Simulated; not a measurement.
Input file for the program: R-SVWN5/def2-TZVPP on H2O2 (SMILES OO), a point of a torsion scan.

Input:
```yaml
crystal:
  periodic: [false, false, false]
  atoms:
    - {symbol: O, position_ang: [-0.65278666, 0.39122578, 0.27718768]}
    - {symbol: O, position_ang: [0.65084597, 0.37575168, -0.27779006]}
    - {symbol: H, position_ang: [-1.07707121, -0.36842838, -0.14366213]}
    - {symbol: H, position_ang: [0.83502088, 1.31296165, -0.42582582]}
basis:
  gaussian:
    orbitals: def2-TZVPP
hamiltonian:
  xc: {name: SVWN5}
scf: {lower_state_search: off}
```

The log:

```
WARN dft: RAYON_NUM_THREADS=2 ignored (pool sized by the plan → 2); use --threads N
Functional definition: SVWN5
these checks for a lower state are left out or cut short: stability, starts, cluster_reference, orbital_swaps, neighbouring_geometries, increment
integrals: 0.01 GiB planned
420 factors; their error is unknown
mean field: 0.16 GiB planned
mean field evaluation 1: about -4092.7832 eV, gradient 4.7e1 eV
mean field evaluation 2: about -4086.1544 eV, gradient 7.9e1 eV
mean field evaluation 4: about -4096.3819 eV, gradient 1.1e0 eV
mean field evaluation 8: about -4096.3769 eV, gradient 2.9e-1 eV
mean field evaluation 16: about -4096.3769 eV, gradient 6.3e-6 eV
mean field -4096.37694962 eV, -150.5390762744 hartree, gradient 6.3e-6 eV, S^2 0.000000; 0 other end points of the search recorded, 0 dependent functions left out
reference -4096.37696937 eV, -150.5390770004 hartree; 9, 9 occupied and 81, 81 virtual orbitals, 420 factors
Total energy: -4096.37696937 eV, -150.5390770004 hartree
Checks for a lower state left out: stability, starts, cluster_reference, orbital_swaps, neighbouring_geometries, increment
```

The calculation finished and met its thresholds.

Cost: roughly 0.19 core-seconds.
